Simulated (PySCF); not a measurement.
# H2O: NMR shifts at several levels of theory

Aim: compute the NMR shifts of H2O (`O`) at several levels, and see how far they spread and what each costs.

Computed with PySCF 2.14.0, with density-fitted response routines of our own, on a single molecule in the gas phase. Atoms count from 0, in the outputs and in this text.

## Step 1: The starting structure

3 atoms, charge 0, multiplicity 1; geometry from: GFN2-xTB.

Bonds of the start (Å): O0–H1 0.96, O0–H2 0.96.

## Step 2: Shielding tensors: mPW1PW91/aug-pcSseg-1

Job settings and geometry (Å):

```
{"job": {"kind": "nmr", "xc": "mPW1PW91", "basis": "aug-pcSseg-1", "pop": false}, "charge": 0, "multiplicity": 1}
O      0.004291     0.378521    -0.002555
H     -0.768585    -0.189524    -0.011120
H      0.775774    -0.191535     0.001121
```

Level: GIAO mPW1PW91/aug-pcSseg-1 NMR shielding, non-relativistic, gas phase.

On the command line:

```
$ OMP_NUM_THREADS=1 python probes_run.py task.json out
```

One launch serves the whole session: the jobs run in the order shown.

The program printed:

```text
coarse grid: 2328 points
cycle   1  E = -76.3155563585  dE = -5.461e-03  |g| = 6.479e-01  |ddm| = 1.446e+00
cycle   2  E = -76.2046910440  dE =  1.109e-01  |g| = 1.009e+00  |ddm| = 1.010e+00
cycle   3  E = -76.3912677791  dE = -1.866e-01  |g| = 3.229e-02  |ddm| = 6.242e-01
cycle   4  E = -76.3914685150  dE = -2.007e-04  |g| = 5.208e-03  |ddm| = 2.062e-02
cycle   5  E = -76.3914726495  dE = -4.134e-06  |g| = 8.089e-04  |ddm| = 2.561e-03
final grid: 21952 points
cycle   6  E = -76.4067294276  dE = -7.870e-06  |g| = 2.702e-03  |ddm| = 1.082e-02
cycle   7  E = -76.4067281403  dE =  1.287e-06  |g| = 3.835e-03  |ddm| = 3.902e-03
cycle   8  E = -76.4067305985  dE = -2.458e-06  |g| = 1.121e-04  |ddm| = 2.184e-03
cycle   9  E = -76.4067306010  dE = -2.499e-09  |g| = 6.131e-06  |ddm| = 1.005e-04
cycle  10  E = -76.4067306010  dE = -1.349e-11  |g| = 1.040e-06  |ddm| = 6.679e-06
converged SCF energy = -76.4067306010

GIAO shielding tensors (ppm)
atom      isotropic    diamagn.    paramagn.     s11        s22        s33       span
  0 O      324.179     392.864     -68.685    294.638    315.485    362.413     67.775
  1 H       30.748      30.767      -0.018     23.511     25.023     43.711     20.200
  2 H       30.747      30.762      -0.014     23.510     25.023     43.709     20.199
```

Wall time 0.37 s (1 thread of Intel Xeon at 2.30GHz, shared host).

The references, computed at this level on geometries of the same kind, shield at (ppm): 1H TMS 31.71, 17O H2O 324.2. Their shielding less the atom's gives the shift. The references are single molecules in the gas phase, so shifts against H2O, NH3, PH3, H3PO4 or CFCl3 are not on the usual liquid scales and can be off by tens of ppm. This molecule is itself the reference for 17O, where its shift is zero by definition. Atoms listed in one row are averaged.

| atoms | environment | σ (ppm) | δ (ppm) |
| --- | --- | --- | --- |
| H1, H2 | hydrogen on an oxygen | 30.75 | 0.97 |
| O0 | oxygen bonded to 2 H | 324.2 | 0.0 |

## Step 3: NMR shieldings: WP04/aug-pcSseg-1

Job settings and geometry (Å):

```
{"job": {"kind": "nmr", "xc": "WP04", "basis": "aug-pcSseg-1", "pop": false}, "charge": 0, "multiplicity": 1}
O      0.004291     0.378521    -0.002555
H     -0.768585    -0.189524    -0.011120
H      0.775774    -0.191535     0.001121
```

Method: GIAO WP04/aug-pcSseg-1 NMR shielding, non-relativistic, gas phase.

The program printed:

```text
coarse grid: 2328 points
cycle   1  E = -77.7886172387  dE =  6.596e-02  |g| = 9.460e-01  |ddm| = 1.514e+00
cycle   2  E = -77.4317534252  dE =  3.569e-01  |g| = 1.629e+00  |ddm| = 1.632e+00
cycle   3  E = -77.9396292828  dE = -5.079e-01  |g| = 7.440e-02  |ddm| = 1.185e+00
cycle   4  E = -77.9408007122  dE = -1.171e-03  |g| = 7.267e-03  |ddm| = 7.870e-02
cycle   5  E = -77.9408084632  dE = -7.751e-06  |g| = 1.615e-03  |ddm| = 3.802e-03
final grid: 21952 points
cycle   6  E = -77.9613300072  dE = -1.518e-05  |g| = 2.173e-03  |ddm| = 8.586e-03
cycle   7  E = -77.9613291774  dE =  8.297e-07  |g| = 3.031e-03  |ddm| = 2.989e-03
cycle   8  E = -77.9613306863  dE = -1.509e-06  |g| = 3.178e-04  |ddm| = 1.966e-03
cycle   9  E = -77.9613307030  dE = -1.663e-08  |g| = 2.337e-05  |ddm| = 1.975e-04
cycle  10  E = -77.9613307031  dE = -1.042e-10  |g| = 2.480e-06  |ddm| = 2.056e-05
converged SCF energy = -77.9613307031

GIAO shielding tensors (ppm)
atom      isotropic    diamagn.    paramagn.     s11        s22        s33       span
  0 O      312.597     392.688     -80.091    281.148    301.119    355.525     74.376
  1 H       30.787      30.846      -0.058     23.722     25.476     43.165     19.443
  2 H       30.786      30.841      -0.054     23.721     25.475     43.163     19.441
```

Wall time 0.36 s (1 thread of Intel Xeon at 2.30GHz, shared host).

This run: δ O0 0.0, H1 1.20 ppm (means over like atoms).

## Step 4: Shielding tensors: B97-2/aug-pcSseg-1

Job settings and geometry (Å):

```
{"job": {"kind": "nmr", "xc": "B97-2", "basis": "aug-pcSseg-1", "pop": false}, "charge": 0, "multiplicity": 1}
O      0.004291     0.378521    -0.002555
H     -0.768585    -0.189524    -0.011120
H      0.775774    -0.191535     0.001121
```

Method: GIAO B97-2/aug-pcSseg-1 NMR shielding, non-relativistic, gas phase.

The program printed:

```text
coarse grid: 2328 points
cycle   1  E = -76.3051381879  dE =  1.871e-03  |g| = 6.593e-01  |ddm| = 1.453e+00
cycle   2  E = -76.1782807589  dE =  1.269e-01  |g| = 1.051e+00  |ddm| = 1.085e+00
cycle   3  E = -76.3843025346  dE = -2.060e-01  |g| = 3.261e-02  |ddm| = 6.917e-01
cycle   4  E = -76.3845152925  dE = -2.128e-04  |g| = 5.719e-03  |ddm| = 2.547e-02
cycle   5  E = -76.3845201130  dE = -4.821e-06  |g| = 9.982e-04  |ddm| = 2.740e-03
final grid: 21952 points
cycle   6  E = -76.4012256457  dE = -8.320e-06  |g| = 3.346e-03  |ddm| = 1.302e-02
cycle   7  E = -76.4012233019  dE =  2.344e-06  |g| = 4.995e-03  |ddm| = 5.310e-03
cycle   8  E = -76.4012275286  dE = -4.227e-06  |g| = 6.436e-05  |ddm| = 2.932e-03
cycle   9  E = -76.4012275297  dE = -1.077e-09  |g| = 7.458e-06  |ddm| = 9.461e-05
cycle  10  E = -76.4012275297  dE = -1.506e-11  |g| = 1.529e-06  |ddm| = 6.599e-06
converged SCF energy = -76.4012275297

GIAO shielding tensors (ppm)
atom      isotropic    diamagn.    paramagn.     s11        s22        s33       span
  0 O      323.289     392.241     -68.952    293.516    314.877    361.473     67.957
  1 H       30.830      30.815       0.015     23.625     25.169     43.695     20.070
  2 H       30.829      30.810       0.019     23.624     25.169     43.693     20.069
```

Wall time 0.36 s (1 thread of Intel Xeon at 2.30GHz, shared host).

Key values: δ O0 0.0, H1 0.95 ppm (means over like atoms).

## Step 5: Nuclear shieldings: BHandHLYP/aug-pcSseg-1

Job settings and geometry (Å):

```
{"job": {"kind": "nmr", "xc": "BHandHLYP", "basis": "aug-pcSseg-1", "pop": false}, "charge": 0, "multiplicity": 1}
O      0.004291     0.378521    -0.002555
H     -0.768585    -0.189524    -0.011120
H      0.775774    -0.191535     0.001121
```

Method: GIAO BHandHLYP/aug-pcSseg-1 NMR shielding, non-relativistic, gas phase.

The program printed:

```text
coarse grid: 2328 points
cycle   1  E = -76.3163560505  dE = -5.490e-02  |g| = 5.659e-01  |ddm| = 1.411e+00
cycle   2  E = -76.2986531215  dE =  1.770e-02  |g| = 6.623e-01  |ddm| = 7.993e-01
cycle   3  E = -76.3747180897  dE = -7.606e-02  |g| = 2.426e-02  |ddm| = 4.209e-01
cycle   4  E = -76.3748241781  dE = -1.061e-04  |g| = 3.233e-03  |ddm| = 1.627e-02
cycle   5  E = -76.3748267084  dE = -2.530e-06  |g| = 4.465e-04  |ddm| = 2.165e-03
final grid: 21952 points
cycle   6  E = -76.3850701710  dE = -4.064e-06  |g| = 7.099e-04  |ddm| = 4.981e-03
cycle   7  E = -76.3850703078  dE = -1.368e-07  |g| = 4.734e-04  |ddm| = 7.021e-04
cycle   8  E = -76.3850703429  dE = -3.504e-08  |g| = 1.941e-04  |ddm| = 3.927e-04
cycle   9  E = -76.3850703514  dE = -8.522e-09  |g| = 9.632e-06  |ddm| = 1.230e-04
cycle  10  E = -76.3850703514  dE = -6.207e-11  |g| = 1.973e-06  |ddm| = 1.708e-05
converged SCF energy = -76.3850703514

GIAO shielding tensors (ppm)
atom      isotropic    diamagn.    paramagn.     s11        s22        s33       span
  0 O      323.740     391.531     -67.791    295.364    313.178    362.677     67.313
  1 H       30.510      30.603      -0.094     23.182     24.649     43.698     20.516
  2 H       30.509      30.599      -0.090     23.181     24.649     43.696     20.515
```

Wall time 0.36 s (1 thread of Intel Xeon at 2.30GHz, shared host).

In short: δ O0 0.0, H1 1.34 ppm (means over like atoms).

## Step 6: Nuclear shieldings: CAM-B3LYP/aug-pcSseg-1

Job settings and geometry (Å):

```
{"job": {"kind": "nmr", "xc": "CAM-B3LYP", "basis": "aug-pcSseg-1", "pop": false}, "charge": 0, "multiplicity": 1}
O      0.004291     0.378521    -0.002555
H     -0.768585    -0.189524    -0.011120
H      0.775774    -0.191535     0.001121
```

Level: GIAO CAM-B3LYP/aug-pcSseg-1 NMR shielding, non-relativistic, gas phase.

The program printed:

```text
coarse grid: 2328 points
cycle   1  E = -76.3156465682  dE = -4.261e-02  |g| = 6.259e-01  |ddm| = 1.402e+00
cycle   2  E = -76.2722128478  dE =  4.343e-02  |g| = 8.181e-01  |ddm| = 8.987e-01
cycle   3  E = -76.3860503528  dE = -1.138e-01  |g| = 2.773e-02  |ddm| = 4.811e-01
cycle   4  E = -76.3861794661  dE = -1.291e-04  |g| = 3.527e-03  |ddm| = 2.032e-02
cycle   5  E = -76.3861820759  dE = -2.610e-06  |g| = 7.718e-04  |ddm| = 3.979e-03
final grid: 21952 points
cycle   6  E = -76.4024767763  dE = -6.779e-06  |g| = 6.585e-04  |ddm| = 5.880e-03
cycle   7  E = -76.4024769052  dE = -1.289e-07  |g| = 2.003e-04  |ddm| = 5.523e-04
cycle   8  E = -76.4024769102  dE = -4.974e-09  |g| = 2.053e-04  |ddm| = 2.730e-04
cycle   9  E = -76.4024769173  dE = -7.139e-09  |g| = 1.727e-05  |ddm| = 1.042e-04
cycle  10  E = -76.4024769174  dE = -1.298e-10  |g| = 2.669e-06  |ddm| = 2.556e-05
converged SCF energy = -76.4024769174

GIAO shielding tensors (ppm)
atom      isotropic    diamagn.    paramagn.     s11        s22        s33       span
  0 O      326.747     389.592     -62.844    297.675    317.654    364.912     67.237
  1 H       30.607      30.643      -0.037     23.350     24.813     43.656     20.306
  2 H       30.605      30.639      -0.033     23.349     24.813     43.654     20.305
```

Wall time 0.43 s (1 thread of Intel Xeon at 2.30GHz, shared host).

Key values: δ O0 0.0, H1 1.14 ppm (means over like atoms).

## Step 7: NMR shieldings: wB97X-D/aug-pcSseg-1

Job settings and geometry (Å):

```
{"job": {"kind": "nmr", "xc": "wB97X-D", "basis": "aug-pcSseg-1", "pop": false}, "charge": 0, "multiplicity": 1}
O      0.004291     0.378521    -0.002555
H     -0.768585    -0.189524    -0.011120
H      0.775774    -0.191535     0.001121
```

Level: GIAO wB97X-D/aug-pcSseg-1 NMR shielding, non-relativistic, gas phase.

The program printed:

```text
coarse grid: 2328 points
cycle   1  E = -76.3212154252  dE = -6.049e-02  |g| = 6.173e-01  |ddm| = 1.405e+00
cycle   2  E = -76.3051859107  dE =  1.603e-02  |g| = 7.167e-01  |ddm| = 7.348e-01
cycle   3  E = -76.3902470906  dE = -8.506e-02  |g| = 2.558e-02  |ddm| = 3.656e-01
cycle   4  E = -76.3903642909  dE = -1.172e-04  |g| = 4.609e-03  |ddm| = 1.696e-02
cycle   5  E = -76.3903701561  dE = -5.865e-06  |g| = 8.341e-04  |ddm| = 5.825e-03
final grid: 21952 points
cycle   6  E = -76.4044838682  dE = -2.230e-05  |g| = 2.035e-03  |ddm| = 1.837e-02
cycle   7  E = -76.4044845627  dE = -6.945e-07  |g| = 1.922e-03  |ddm| = 3.928e-03
cycle   8  E = -76.4044851639  dE = -6.012e-07  |g| = 2.826e-04  |ddm| = 1.084e-03
cycle   9  E = -76.4044852053  dE = -4.142e-08  |g| = 3.161e-05  |ddm| = 6.720e-04
cycle  10  E = -76.4044852061  dE = -8.314e-10  |g| = 6.038e-06  |ddm| = 7.085e-05
converged SCF energy = -76.4044852061

GIAO shielding tensors (ppm)
atom      isotropic    diamagn.    paramagn.     s11        s22        s33       span
  0 O      325.277     392.670     -67.394    295.738    316.132    363.960     68.222
  1 H       30.731      30.788      -0.057     23.486     24.980     43.727     20.240
  2 H       30.730      30.783      -0.053     23.485     24.979     43.725     20.239
```

Run time: 0.41 s. Hardware: 1 thread of Intel Xeon at 2.30GHz, shared host.

This run: δ O0 0.0, H1 1.05 ppm (means over like atoms).

[end of part 1 of 2]
